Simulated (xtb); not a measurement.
Species: CF4, SMILES `FC(F)(F)F` (charge 0, multiplicity 1).

Problem. Give a relaxed geometry from GFN2-xTB in xtb.

Solution. CF4 has a single conformer; the relaxation ends at a regular tetrahedron.
Z-matrix (Å, degrees):
```
C
F 1 1.3141
F 1 1.3141 2 109.47
F 1 1.3141 2 109.47 3 120.00
F 1 1.3141 2 109.47 4 120.00
```
